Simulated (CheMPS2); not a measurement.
# CH4O (SMILES CO) at DMRG/STO-6G

Aim: the energy change on altering one bond length of CH4O at DMRG/STO-6G, from 2 runs. 

Program for the calculation: CheMPS2 1.8.12.

4 further runs of the same task are left out: 3 that didn't finish, 1 set aside as unsound or not needed.

### Step 1. The structure to begin with

CH4O has 6 atoms, charge 0, and is taken as a singlet. As SMILES, `CO`. The coordinates come from a PBE0-D4/def2-TZVP relaxation.

Bond lengths: C1–O2 1.409 Å, C1–H3 1.090 Å, C1–H4 1.097 Å, C1–H5 1.097 Å, O2–H6 0.959 Å. Angles: C1–O2–H6 108.5°, O2–C1–H3 107.0°, O2–C1–H4 112.4°, O2–C1–H5 112.4°, H3–C1–H4 108.1°, H3–C1–H5 108.1°, H4–C1–H5 108.6°.

### Step 2. A single-point energy at DMRG/STO-6G

Input file integrals.py:

```python
from pyscf import ao2mo, cc, dft, gto, mcscf, mp, scf
from pyscf.tools import fcidump

mol = gto.M(atom=[
    ("C", (-0.088400, -0.207400, -0.275700)),
    ("O", (-0.165000, 0.316500, 1.030100)),
    ("H", (-0.864700, -0.968400, -0.360900)),
    ("H", (0.878800, -0.683600, -0.479200)),
    ("H", (-0.272700, 0.554400, -1.043400)),
    ("H", (0.512100, 0.988500, 1.129100)),
], basis="sto-6g", charge=0, spin=0, verbose=4)
print("nao                     : %d" % (mol.nao))
mf = scf.RHF(mol)
mf.conv_tol = 1e-10
mf.max_cycle = 200
mf.kernel()
if not mf.converged:
    mf = mf.newton().run(mf.mo_coeff, mf.mo_occ)
print("SCF energy              : %.10f" % (mf.e_tot))
# single-reference ladder for comparison
ref = mf
pt = mp.MP2(ref, frozen=2).run()
mycc = cc.CCSD(ref, frozen=2)
mycc.max_cycle = 150
mycc.kernel()
print("MP2 total energy        : %.10f" % (pt.e_tot))
if mycc.converged:
    print("E(CCSD)                 : %.10f" % (mycc.e_tot))
    print(f"E(CCSD(T))              : {mycc.e_tot + mycc.ccsd_t():.10f}")
    print("T1                      : %.4f" % (mycc.get_t1_diagnostic()))
# a few density functionals on the same geometry and basis
ks = dft.RKS(mol, xc="wb97x").set(conv_tol=1e-9, verbose=3).run()
if ks.converged:
    print("E(wB97X)                : %.8f" % (ks.e_tot))
ks = dft.RKS(mol, xc="blyp").set(conv_tol=1e-9, verbose=3).run()
if ks.converged:
    print("E(BLYP)                 : %.8f" % (ks.e_tot))
ks = dft.RKS(mol, xc="tpss").set(conv_tol=1e-9, verbose=3).run()
if ks.converged:
    print(f"E(TPSS)                 : {ks.e_tot:.8f}")
# rotate to MP2 natural orbitals
occ_no, mo = mcscf.addons.make_natural_orbitals(mp.MP2(mf, frozen=2).run())
mf.mo_coeff = mo
# write the integrals of the correlated orbitals
cas = mcscf.CASCI(mf, 12, 14)
h1, ecore = cas.get_h1eff()
fcidump.from_integrals("FCIDUMP", h1, cas.get_h2eff(), 12, 14, nuc=ecore, ms=0)
# exact diagonalisation in the same space
ci = mcscf.CASCI(mf, 12, (7, 7))
ci.fix_spin_(ss=0)
ci.fcisolver.conv_tol = 1e-10
ci.fcisolver.max_cycle = 200
ci.kernel()
print("E(FCI)                  : %.10f" % (ci.e_tot))
```

Input file dmrg.input:

```
FCIDUMP = FCIDUMP
GROUP = 0
MULTIPLICITY = 1
NELECTRONS = 14
IRREP = 0
EXCITATION = 0
SWEEP_STATES = 50, 75, 100, 100
SWEEP_ENERGY_CONV = 1e-05, 1e-05, 1e-05, 1e-07
SWEEP_MAX_SWEEPS = 4, 3, 3, 6
SWEEP_NOISE_PREFAC = 0.05, 0.05, 0.005, 0.0
SWEEP_DVDSON_RTOL = 1e-04, 1e-04, 1e-04, 1e-05
NOCC = 0
NACT = 12
NVIR = 0
MOLCAS_FIEDLER = TRUE
PRINT_CORR = TRUE
TMP_FOLDER = .
```

On the command line:

```bash
$ python integrals.py && chemps2 --file=dmrg.input
```

Log:

```text
$ python integrals.py

[INPUT] verbose = 4
[INPUT] num. atoms = 6
[INPUT] num. electrons = 18
[INPUT] charge = 0
[INPUT] spin (= nelec alpha-beta = 2S) = 0
[INPUT] symmetry False subgroup None
[INPUT] Mole.unit = angstrom
[INPUT] Symbol           X                Y                Z      unit          X                Y                Z       unit  Magmom
[INPUT]  1 C     -0.088400000000  -0.207400000000  -0.275700000000 AA   -0.167051789412  -0.391929198235  -0.520997492543 Bohr   0.0
[INPUT]  2 O     -0.165000000000   0.316500000000   1.030100000000 AA   -0.311804810553   0.598098318425   1.946606880914 Bohr   0.0
[INPUT]  3 H     -0.864700000000  -0.968400000000  -0.360900000000 AA   -1.634046179911  -1.830010779029  -0.682002158356 Bohr   0.0
[INPUT]  4 H      0.878800000000  -0.683600000000  -0.479200000000 AA    1.660691318268  -1.291816778753  -0.905556758892 Bohr   0.0
[INPUT]  5 H     -0.272700000000   0.554400000000  -1.043400000000 AA   -0.515328314169   1.047664163459  -1.971740238371 Bohr   0.0
[INPUT]  6 H      0.512100000000   0.988500000000   1.129100000000 AA    0.967728748390   1.867994274133   2.133689767246 Bohr   0.0

nuclear repulsion = 40.4580026256667
number of shells = 10
number of NR pGTOs = 84
number of NR cGTOs = 14
basis = sto-6g
ecp = {}
CPU time:         0.79
nao                     : 14

******** <class 'pyscf.scf.hf.RHF'> ********
method = RHF
initial guess = minao
damping factor = 0
level_shift factor = 0
DIIS = <class 'pyscf.scf.diis.CDIIS'>
diis_start_cycle = 1
diis_space = 8
diis_damp = 0
SCF conv_tol = 1e-10
SCF conv_tol_grad = None
SCF max_cycles = 200
direct_scf = True
direct_scf_tol = 1e-13
[... 24 lines left out ...]
SCF energy              : -114.6388342170
[... 48 lines left out ...]
converged SCF energy = -115.256375779514
[... 52 lines left out ...]
CASCI converged
[... 89 lines left out ...]
***     Maximum discarded weight = 1.8189732318891e-05
[... 14 lines left out ...]
***     Maximum discarded weight = 2.45204295515604e-05
[... 14 lines left out ...]
***     Maximum discarded weight = 2.37503230737043e-05
[... 20 lines left out ...]
***     Minimum energy           = -114.758561838293
[... 14 lines left out ...]
***     Minimum energy           = -114.758576553128
[... 15 lines left out ...]
***     Maximum discarded weight = 4.57803060697636e-06
[... 14 lines left out ...]
***     Maximum discarded weight = 5.95255381508988e-06
[... 14 lines left out ...]
***     Maximum discarded weight = 5.97350511570644e-06
[... 20 lines left out ...]
***     Minimum energy           = -114.758653675419
[... 14 lines left out ...]
***     Minimum energy           = -114.758653703433
[... 14 lines left out ...]
***     Minimum energy           = -114.758653512699
[... 15 lines left out ...]
***     Maximum discarded weight during the last sweep     = 5.96492956622102e-06
[... 61 lines left out ...]
   Columns 1 to 8

    0.004277    0.000055    0.000119    0.000071    0.000065    0.000305    0.000255   -0.002419
    0.000055    0.006106    0.000052    0.000111    0.000109    0.000342    0.001564   -0.003257
    0.000119    0.000052    0.020223    0.003740    0.004164    0.001244    0.002287   -0.004710
[... 8 lines of this table left out ...]
   -0.000108   -0.000172   -0.014707   -0.010621   -0.008990   -0.003090   -0.004188    0.001193

   Columns 9 to 12

   -0.002092   -0.000139   -0.000390   -0.000108
   -0.001894   -0.002662   -0.000353   -0.000172
   -0.000878   -0.005647   -0.005887   -0.014707
[... 8 lines of this table left out ...]
    0.000350    0.004626    0.005882    0.029823

--------------------------------------------------------
Singlet diradical correlation function = < d_i,up d_j,down > + < d_i,down d_j,up > - < d_i,up > * < d_j,down > - < d_i,down > * < d_j,up >
Hamiltonian index order is used!

   Columns 1 to 8

   -0.000001    0.000043    0.000113    0.000045    0.000050    0.000300    0.000184    0.000398
    0.000043   -0.000003    0.000033    0.000082    0.000143    0.000248    0.000855    0.000739
    0.000113    0.000033   -0.000067    0.003542    0.003965    0.001193    0.002097    0.001221
[... 8 lines of this table left out ...]
    0.000050    0.000085    0.004903    0.001551    0.001909    0.000926    0.000854    0.001036

   Columns 9 to 12

    0.000310    0.000067    0.000306    0.000050
    0.000138    0.002343    0.000078    0.000085
    0.000165    0.001640    0.001799    0.004903
[... 8 lines of this table left out ...]
    0.000321    0.004445    0.005708   -0.000073

--------------------------------------------------------
Two-orbital mutual information = 0.5 * ( s1(i) + s1(j) - s2(i,j) ) * ( 1 - delta(i,j) )
Hamiltonian index order is used!

   Columns 1 to 8

    0           0.000204    0.000327    0.000094    0.000056    0.001029    0.001171    0.003778
    0.000204    0           0.000084    0.000107    0.000407    0.001067    0.003185    0.005103
    0.000327    0.000084    0           0.008674    0.009576    0.002252    0.004666    0.004563
[... 8 lines of this table left out ...]
    0.000062    0.000080    0.024962    0.012053    0.011787    0.002545    0.003357    0.002239

   Columns 9 to 12

    0.003269    0.000103    0.000575    0.000062
    0.002464    0.007632    0.000155    0.000080
    0.000371    0.007794    0.008174    0.024962
[... 8 lines of this table left out ...]
    0.000487    0.010333    0.015201    0

--------------------------------------------------------
```

Wall time 59 s (1 thread of Arm Neoverse N1, shared host); peak memory 0.26 GiB.

### Step 3. The distorted shape: a single-point energy at DMRG/STO-6G

Input file prepare.py:

```python
from pyscf import ao2mo, cc, dft, gto, mcscf, mp, scf
from pyscf.tools import fcidump

geom = """
C
O 1 1.409061
H 1 1.090423 2 107.04901
H 1 1.097112 3 108.07198 2 121.29757
H 1 1.097119 3 108.07886 4 117.4041
H 2 1.2468 1 108.52951 3 179.8684
"""
mol = gto.M(
    atom=geom,
    basis="sto-6g",
    spin=0,
    verbose=3,
)
print("basis functions = %d" % (mol.nao))
mf = scf.RHF(mol)
mf.conv_tol = 1e-10
mf.max_cycle = 200
mf.kernel()
if not mf.converged:
    mf = mf.newton().run(mf.mo_coeff, mf.mo_occ)
print("E(SCF) = %.10f" % (mf.e_tot))
# MP2, CCSD and CCSD(T) with the same frozen core
ref = mf
pt = mp.MP2(ref, frozen=2).run()
mycc = cc.CCSD(ref, frozen=2)
mycc.max_cycle = 150
mycc.kernel()
print("E(MP2) = %.10f" % (pt.e_tot))
if mycc.converged:
    print("CCSD total energy = %.10f" % (mycc.e_tot))
    print(f"CCSD(T) total energy = {mycc.e_tot + mycc.ccsd_t():.10f}")
    print(f"T1 = {mycc.get_t1_diagnostic():.4f}")
# a few density functionals on the same geometry and basis
ks = dft.RKS(mol, xc="wb97x").set(conv_tol=1e-9, verbose=3).run()
if ks.converged:
    print("E(wB97X) = %.8f" % (ks.e_tot))
ks = dft.RKS(mol, xc="blyp").set(conv_tol=1e-9, verbose=3).run()
if ks.converged:
    print(f"E(BLYP) = {ks.e_tot:.8f}")
ks = dft.RKS(mol, xc="tpss").set(conv_tol=1e-9, verbose=3).run()
if ks.converged:
    print(f"E(TPSS) = {ks.e_tot:.8f}")
# CCSD natural orbitals
occ_no, mo = mcscf.addons.make_natural_orbitals(cc.CCSD(mf, frozen=2).run())
mf.mo_coeff = mo
# write the integrals of the correlated orbitals
cas = mcscf.CASCI(mf, 12, 14)
h1, ecore = cas.get_h1eff()
fcidump.from_integrals("FCIDUMP", h1, cas.get_h2eff(), 12, 14, nuc=ecore, ms=0)
# exact diagonalisation in the same space
ci = mcscf.CASCI(mf, 12, (7, 7))
ci.fix_spin_(ss=0)
ci.fcisolver.conv_tol = 1e-10
ci.fcisolver.max_cycle = 200
ci.kernel()
print("exact diagonalisation = %.10f" % (ci.e_tot))
```

Input file chemps2.input:

```
FCIDUMP = FCIDUMP
GROUP = 0
MULTIPLICITY = 1
NELECTRONS = 14
IRREP = 0
EXCITATION = 0
SWEEP_STATES = 12, 25, 50, 100, 100
SWEEP_ENERGY_CONV = 1e-04, 1e-04, 1e-04, 1e-04, 1e-06
SWEEP_MAX_SWEEPS = 4, 2, 2, 4, 6
SWEEP_NOISE_PREFAC = 0.5, 0.05, 0.05, 0.005, 0.0
SWEEP_DVDSON_RTOL = 1e-04, 1e-04, 1e-04, 1e-04, 1e-05
NOCC = 0
NACT = 12
NVIR = 0
MOLCAS_FIEDLER = TRUE
PRINT_CORR = TRUE
TMP_FOLDER = .
```

On the command line:

```bash
$ python prepare.py && chemps2 --file=chemps2.input
```

Log:

```text
$ python prepare.py
basis functions = 14
converged SCF energy = -114.59084100621
E(SCF) = -114.5908410062
E(RMP2) = -114.694486663066  E_corr = -0.103645656855318
E(SCS-RMP2) = -114.707052506994  E_corr = -0.116211500783819
E(CCSD) = -114.7345556994553  E_corr = -0.1437146932450702
E(MP2) = -114.6944866631
CCSD total energy = -114.7345556995
CCSD(T) correction = -0.000941007159345674
CCSD(T) total energy = -114.7354967066
T1 = 0.0084
converged SCF energy = -115.226663567404
E(wB97X) = -115.22666357
converged SCF energy = -115.196937946323
E(BLYP) = -115.19693795
converged SCF energy = -115.28239576779
E(TPSS) = -115.28239577
E(CCSD) = -114.7345556994553  E_corr = -0.1437146932450702
CASCI E = -114.735892092576  E(CI) = -47.7696469421153  S^2 = 0.0000000
exact diagonalisation = -114.7358920926

$ chemps2 --file=chemps2.input

Running chemps2 version 1.8.12 () with the following options:

   FCIDUMP            = FCIDUMP
   GROUP              = c1
   MULTIPLICITY       = 1
   NELECTRONS         = 14
   IRREP              = A
   EXCITATION         = 0
   SWEEP_STATES       = [ 12 ; 25 ; 50 ; 100 ; 100 ]
   SWEEP_ENERGY_CONV  = [ 0.0001 ; 0.0001 ; 0.0001 ; 0.0001 ; 1e-06 ]
   SWEEP_MAX_SWEEPS   = [ 4 ; 2 ; 2 ; 4 ; 6 ]
   SWEEP_NOISE_PREFAC = [ 0.5 ; 0.05 ; 0.05 ; 0.005 ; 0 ]
   SWEEP_DVDSON_RTOL  = [ 0.0001 ; 0.0001 ; 0.0001 ; 0.0001 ; 1e-05 ]
   NOCC               = [ 0 ]
   NACT               = [ 12 ]
   NVIR               = [ 0 ]
   MOLCAS_2RDM        =
   MOLCAS_3RDM        =
   MOLCAS_F4RDM       =
   MOLCAS_FOCK        =
   MOLCAS_FIEDLER     = TRUE
   MOLCAS_MPS         = FALSE
   MOLCAS_STATE_AVG   = FALSE
   PRINT_CORR         = TRUE
   TMP_FOLDER         = .

[... 31 lines left out ...]
***     Minimum energy           = -113.963216930071
[... 26 lines left out ...]
***     Maximum discarded weight = 0.000800194256789443
[... 13 lines left out ...]
***     Minimum energy           = -114.724532180604
[... 8 lines left out ...]
***     Maximum discarded weight = 0.000349150520624573
[... 13 lines left out ...]
***     Minimum energy           = -114.72988983884
[... 7 lines left out ...]
***     Maximum discarded weight = 0.000386528024060669
[... 14 lines left out ...]
***     Maximum discarded weight = 1.71078204998979e-05
[... 13 lines left out ...]
***     Minimum energy           = -114.734735745149
[... 7 lines left out ...]
***     Maximum discarded weight = 9.16277215975068e-05
[... 14 lines left out ...]
***     Maximum discarded weight = 3.54199226698699e-06
[... 13 lines left out ...]
***     Minimum energy           = -114.735310719449
[... 7 lines left out ...]
***     Maximum discarded weight = 9.1430843968187e-06
[... 14 lines left out ...]
***     Maximum discarded weight = 1.03836651010247e-06
[... 13 lines left out ...]
***     Minimum energy           = -114.735856226607
[... 7 lines left out ...]
***     Maximum discarded weight = 3.57573789078703e-06
[... 14 lines left out ...]
***     Maximum discarded weight = 3.59464188935961e-06
[... 14 lines left out ...]
***     Maximum discarded weight during the last sweep     = 3.59408979130526e-06
[... 61 lines left out ...]
   Columns 1 to 8

    0.004390    0.000059    0.000100    0.000070    0.000049    0.000330    0.000278   -0.002439
    0.000059    0.006062    0.000084    0.000090    0.000067    0.001853    0.000366   -0.002275
    0.000100    0.000084    0.020427    0.004323    0.004323    0.002610    0.000214   -0.000252
[... 8 lines of this table left out ...]
   -0.000079   -0.000122   -0.014890   -0.012101   -0.009137   -0.004908   -0.000644    0.000154

   Columns 9 to 12

   -0.002280   -0.000117   -0.000361   -0.000079
   -0.003383   -0.002609   -0.000193   -0.000122
   -0.004948   -0.005907   -0.006085   -0.014890
[... 8 lines of this table left out ...]
    0.001252    0.004682    0.006023    0.029768

--------------------------------------------------------
Singlet diradical correlation function = < d_i,up d_j,down > + < d_i,down d_j,up > - < d_i,up > * < d_j,down > - < d_i,down > * < d_j,up >
Hamiltonian index order is used!

   Columns 1 to 8

   -0.000001    0.000040    0.000090    0.000043    0.000032    0.000291    0.000360    0.000469
    0.000040   -0.000003    0.000053    0.000064    0.000098    0.000990    0.000306    0.000173
    0.000090    0.000053   -0.000067    0.004104    0.004125    0.002420    0.000167    0.000126
[... 8 lines of this table left out ...]
    0.000029    0.000066    0.005051    0.002010    0.001931    0.001045    0.000219    0.000129

   Columns 9 to 12

    0.000335    0.000057    0.000165    0.000029
    0.000780    0.002313    0.000072    0.000066
    0.001237    0.001717    0.001818    0.005051
[... 8 lines of this table left out ...]
    0.001077    0.004493    0.005836   -0.000073

--------------------------------------------------------
Two-orbital mutual information = 0.5 * ( s1(i) + s1(j) - s2(i,j) ) * ( 1 - delta(i,j) )
Hamiltonian index order is used!

   Columns 1 to 8

    0           0.000318    0.000202    0.000059    0.000032    0.001051    0.001852    0.003781
    0.000318    0           0.000098    0.000059    0.000202    0.003887    0.001462    0.002885
    0.000202    0.000098    0           0.010641    0.010081    0.007141    0.000156    0.000093
[... 8 lines of this table left out ...]
    0.000032    0.000053    0.025597    0.015587    0.011956    0.004283    0.000330    0.000090

   Columns 9 to 12

    0.003304    0.000082    0.000325    0.000032
    0.005365    0.006753    0.000083    0.000053
    0.004599    0.008314    0.008719    0.025597
[... 8 lines of this table left out ...]
    0.002680    0.010445    0.015892    0

--------------------------------------------------------
```

Run time: 50 s. Hardware: 1 thread of Arm Neoverse N1, shared host; peak memory 0.26 GiB.

### Step 4. Results

At DMRG/STO-6G, 2 core orbitals frozen:

```
                                                         quantity          value
                                 run 1, DMRG/STO-6G: total energy  -114.75865 Eh
               run 1, DMRG/STO-6G: T1 diagnostic of the CCSD step          0.006
                                    distorted shape: total energy  -114.73587 Eh
                  distorted shape: T1 diagnostic of the CCSD step          0.008
energy change with the O2–H6 bond stretched from 0.959 to 1.247 Å       0.620 eV
```

What this shows: With the O2–H6 bond stretched from 0.959 to 1.247 Å the energy rises by 0.62 eV (14.3 kcal/mol). The first shape isn't relaxed at this level, so the change isn't measured from a minimum. The minimal basis adds a large error of its own.
